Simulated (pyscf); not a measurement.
Optimised with ωB97X-D3(BJ)/def2-SVP in PySCF.

**Question.** For the elementary gas-phase step HO–AsH₂ + InH₃ → H₂As–InH₂ + H₂O (singlet surface; As–O, H–In broken, As–In, H–O formed), what barrier and reaction energy does ωB97M-D3(BJ)/def2-TZVP give, measured from the separated reactants?

**Answer.** ΔE‡ = 2.54 eV, ΔE = -1.02 eV. Zero-point energy shifts the barrier by -0.04 eV. It is a four-centre exchange, with an imaginary mode of 1313i cm⁻¹. On the reactant side the descent ends in an adduct with a In–O contact, 0.69 eV under the separated species and 3.31 eV under the saddle at ωB97X-D3(BJ)/def2-TZVP. On the product side the descent ends in an adduct with a In–O contact, 0.63 eV under the separated species and 4.49 eV under the saddle at ωB97X-D3(BJ)/def2-TZVP. This is the saddle that the search found; another between the same sides may lie lower. One closed-shell reference is unstable to symmetry breaking; treat the single-reference values with care. Elements up to Kr have no core potential and no relativistic terms here. Elements past Kr carry the def2 core potentials, without spin-orbit coupling.
